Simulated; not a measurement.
# One shape, several levels: AlH2ClF− (SMILES [F][AlH2-][Cl])

Wanted: a comparison of 6 runs (UHF/STO-3G, UB3LYP/STO-3G, UPBE/STO-3G, r2SCAN/STO-3G, RPA@PBE/STO-3G, UMP2/STO-3G) of AlH2ClF−. 

Program for the calculation: unnamed code.

6 further runs of the same task are left out: 5 that didn't finish, 1 set aside as unsound or not needed.

## (1) The structure to begin with

AlH2ClF− has 5 atoms, charge -1, and is taken as a singlet. As SMILES, `[F][AlH2-][Cl]`. The Al2–F1 distance was set to 2.117 Å, away from the relaxed value.

Bond lengths: F1–Al2 2.117 Å, Al2–Cl3 2.112 Å, Al2–H4 1.585 Å, Al2–H5 1.585 Å. Angles: F1–Al2–Cl3 110.6°, F1–Al2–H4 109.3°, F1–Al2–H5 109.3°, Cl3–Al2–H4 107.1°, Cl3–Al2–H5 107.2°, H4–Al2–H5 113.5°.

## (2) A single-point energy at UHF/STO-3G (run 1)

File molecule.yaml:

```yaml
crystal:
  periodic: [false, false, false]
  atoms:
    - symbol: F
      position_ang: [-1.469827, 0.127121, 1.548953]
    - symbol: Al
      position_ang: [-0.086940, 0.062310, -0.052380]
    - symbol: Cl
      position_ang: [1.653880, -0.992940, 0.511330]
    - symbol: H
      position_ang: [-0.732650, -0.721820, -1.269020]
    - symbol: H
      position_ang: [0.358980, 1.538300, -0.418630]
basis:
  gaussian:
    orbitals: STO-3G
total_charge: -1
magnetization:
  spin_polarized: true
hamiltonian:
  xc: hf
accuracy: high
```

Launch:

```sh
dft run molecule.yaml --threads 1 --pin off --max-ram 2610MiB --events-out events.jsonl --progress --plain --runs-dir runs
```

What it wrote:

```text
Warning: RAYON_NUM_THREADS=1 ignored (pool sized by the plan → 1); use --threads N
Functional definition: HF
  name "HF"
  exchange = exact_x
  correlation = 0
451 factors; integrals over basis functions are off by at most 1.7e-8 eV
mean field evaluation 1: about -21569.4504 eV, gradient 1.4e1 eV
mean field evaluation 2: about -21569.4671 eV, gradient 1.4e1 eV
mean field evaluation 4: about -21571.6647 eV, gradient 6.7e-1 eV
mean field evaluation 8: about -21571.6674 eV, gradient 1.5e-5 eV
mean field evaluation 16: about -21570.8396 eV, gradient 4.6e0 eV
mean field -21571.66744897 eV, -792.7441569482 hartree, gradient 2.8e-8 eV, S^2 0.000000; 0 other end points of the search recorded, 0 dependent functions left out
reference -21571.66744897 eV, -792.7441569482 hartree; 21, 21 occupied and 4, 4 virtual orbitals, 451 factors
Total energy: -21571.66744897 eV, -792.7441569482 hartree
```

Wall time 0.24 s (1 thread of Arm Neoverse V1, shared host).

## (3) A single-point energy at UB3LYP/STO-3G (run 2)

File in.yaml:

```yaml
crystal:
  periodic: [false, false, false]
  atoms:
    - symbol: F
      position_ang: [-1.469827, 0.127121, 1.548953]
    - symbol: Al
      position_ang: [-0.086940, 0.062310, -0.052380]
    - symbol: Cl
      position_ang: [1.653880, -0.992940, 0.511330]
    - symbol: H
      position_ang: [-0.732650, -0.721820, -1.269020]
    - symbol: H
      position_ang: [0.358980, 1.538300, -0.418630]
basis:
  gaussian:
    orbitals: STO-3G
total_charge: -1
magnetization:
  spin_polarized: true
  initial_magnetization: 0
hamiltonian:
  xc: {name: B3LYP}
accuracy: high
```

Launch:

```sh
dft run in.yaml --threads 1 --pin off --max-ram 2610MiB --events-out events.jsonl --progress --plain --runs-dir runs
```

What it wrote:

```text
Warning: RAYON_NUM_THREADS=1 ignored (pool sized by the plan → 1); use --threads N
Functional definition: B3LYP
  name "B3LYP"
  parameter a0 = 0.2
  parameter ax = 0.72
  parameter ac = 0.81
  exchange = (1 - a0 - ax)*slater_x + ax*b88_x + a0*exact_x
  correlation = (1 - ac)*vwn_rpa_c + ac*lyp_c
451 factors; integrals over basis functions are off by at most 1.7e-8 eV
mean field evaluation 1: about -21610.9510 eV, gradient 1.7e1 eV
mean field evaluation 2: about -21610.7291 eV, gradient 1.8e1 eV
mean field evaluation 4: about -21612.9568 eV, gradient 3.7e-1 eV
mean field evaluation 8: about -21612.9160 eV, gradient 9.3e-4 eV
mean field evaluation 16: about -21612.9160 eV, gradient 6.4e-9 eV
mean field -21612.91596983 eV, -794.2600121307 hartree, gradient 6.4e-9 eV, S^2 0.000000; 0 other end points of the search recorded, 0 dependent functions left out
reference -21612.91599637 eV, -794.2600131059 hartree; 21, 21 occupied and 4, 4 virtual orbitals, 451 factors
Total energy: -21612.91599637 eV, -794.2600131059 hartree
```

Run time: 2.5 s. Hardware: 1 thread of Arm Neoverse V1, shared host; peak memory 0.15 GiB.

Runs 3 to 5 aren't shown in full; the table further down has their settings and results.

## (4) The energy at UMP2/STO-3G (run 6)

File job.yaml:

```yaml
crystal:
  periodic: [false, false, false]
  atoms:
    - {symbol: F, position_ang: [-1.469827, 0.127121, 1.548953]}
    - {symbol: Al, position_ang: [-0.086940, 0.062310, -0.052380]}
    - {symbol: Cl, position_ang: [1.653880, -0.992940, 0.511330]}
    - {symbol: H, position_ang: [-0.732650, -0.721820, -1.269020]}
    - {symbol: H, position_ang: [0.358980, 1.538300, -0.418630]}
basis:
  gaussian: {orbitals: STO-3G}
total_charge: -1
magnetization: {spin_polarized: true, initial_magnetization: 0}
accuracy: high
correlation: {method: mp2, frozen_orbitals: {Al: 5, Cl: 5, F: 1, H: 0}}
```

Launch:

```sh
dft run job.yaml --threads 1 --pin off --max-ram 2610MiB --events-out events.jsonl --progress --plain --runs-dir runs
```

What it wrote:

```text
Warning: RAYON_NUM_THREADS=1 ignored (pool sized by the plan → 1); use --threads N
[... 4 set-up lines as earlier in the session ...]
451 factors; integrals over basis functions are off by at most 1.7e-8 eV
mean field evaluation 1: about -21569.4504 eV, gradient 1.4e1 eV
mean field evaluation 2: about -21569.4671 eV, gradient 1.4e1 eV
mean field evaluation 4: about -21571.6647 eV, gradient 6.7e-1 eV
mean field evaluation 8: about -21571.6674 eV, gradient 1.5e-5 eV
mean field evaluation 16: about -21571.5731 eV, gradient 9.9e-1 eV
mean field -21571.66744897 eV, -792.7441569482 hartree, gradient 2.8e-8 eV, S^2 0.000000; 2 other end points of the search recorded, 0 dependent functions left out
11 core orbitals not correlated: weight in the atoms' cores, before any rotation towards them, 0.999 or more for the frozen orbitals, at most 0.000 for the correlated occupied ones
reference -21571.66744897 eV, -792.7441569482 hartree; 10, 10 occupied and 4, 4 virtual orbitals, 451 factors
second order -1.36637211 eV of doubles, -0.00000000 eV of singles
Total energy: -21573.03382108 eV, -792.7943701972 hartree
```

It took 0.28 s on 1 thread of Arm Neoverse V1, shared host.

## (5) The series

```tsv
run	level	frozen core orbitals	energy (Eh)	wall time
1	UHF/STO-3G	–	-792.744157	0.24 s
2	UB3LYP/STO-3G	–	-794.260013	2.5 s
3	UPBE/STO-3G	–	-793.803300	2.3 s
4	r2SCAN/STO-3G	–	-794.206334	3.6 s
5	RPA@PBE/STO-3G	11	-792.858719	2.1 s
6	UMP2/STO-3G	11	-792.794370	0.28 s
```

## (6) Results

| quantity | value |
| --- | --- |
| run 6: total energy | -792.79437 Eh |
| run 6: correlation energy (11 core orbitals frozen) | -50.2 mEh |

What this shows: Totals of different functionals can't be ranked against each other. In runs 1, 2, 3, 4, 5, 6 the basis is minimal, so the values are rough. All runs together took 11 s, the longest 3.6 s.
